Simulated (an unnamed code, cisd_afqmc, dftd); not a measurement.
Species: H$_{2}$O$_{2}$, charge 0, singlet. H2O2 (SMILES OO).
B3LYP-D3(BJ)/def2-TZVP minimum from the unnamed code:
```xyz
4

O      0.0155     0.7238    -0.0702
O     -0.0112    -0.7261    -0.0419
H      0.8057     0.8967     0.4614
H     -0.8394    -0.8786     0.4355
```

Property: enthalpy of formation at 298 K (by atomisation, with harmonic B3LYP-D3(BJ) thermal terms and the atoms' measured values of the G2/97 table; no spin-orbit terms), in kcal/mol. UHF or UKS for unpaired electrons; spin-orbit terms are left out. Correlated methods leave the cores frozen. Rows without X2C or -DK are non-relativistic. AFQMC is phaseless with a CISD trial state; ± is one standard error, without the phaseless bias. Outlying blocks are dropped, and bars are widened where a walk drifts. Over all cases where full CI ran beside it in this data, AFQMC minus full CI had a median of +0.1 mEh and passed +0.4 mEh in a tenth of the cases. CBS(X,Y): correlation extrapolated as X^-3, Hartree-Fock from the larger set (Q,5: extrapolated as (X+1)exp(-9√X)). A bracket is a step between two methods taken in the basis named. The functionals are non-relativistic, so their misses hold any scalar relativity. '+ core + X2C': CCSD(T) terms for core correlation (cc-pwCVTZ) and scalar relativity (cc-pVTZ-DK). Where a partner has so few electrons that a lower coupled-cluster level is exact, that level stands in.

Measured: -32.4 kcal/mol, -135.4 kJ/mol (Active Thermochemical Tables 1.112 (ions: stationary electron), as tabulated in the package chemicals); atomic spin-orbit terms, which the calculations lack, would raise the computed values.

| level | program | enthalpy of formation at 298 K (kcal/mol) | error against that value |
|---|---|---|---|
| HF/cc-pV5Z | unnamed code | 102.1 | 134.5 |
| PBE0-D3(BJ)/def2-TZVPD | unnamed code + dftd3 | -25.7 | 6.7 |
| CAM-B3LYP-D4/def2-TZVPD | unnamed code + dftd4 | -30.8 | 1.6 |
| CCSD(T)/cc-pVTZ | unnamed code | -21.6 | 10.8 |
| CCSDT(Q)/cc-pVDZ | unnamed code | -0.1 | 32.3 |
| CCSD(T)/CBS(cc-pVQZ,cc-pV5Z) + [AFQMC/CISD - CCSD(T)]/cc-pVDZ + core + X2C | unnamed code + cisd_afqmc | -33.6 ± 0.3 | -1.2 |
| CCSD(T)/CBS(cc-pVQZ,cc-pV5Z) + [AFQMC/CISD - CCSD(T)]/cc-pVTZ + core + X2C | unnamed code + cisd_afqmc | -32.9 ± 0.2 | -0.5 |
| CCSD(T)/CBS(cc-pVQZ,cc-pV5Z) + [CCSDT(Q) - CCSD(T)]/cc-pVTZ + [CCSDTQ - CCSDT(Q)]/cc-pVDZ + core + X2C | unnamed code | -32.9 | -0.5 |
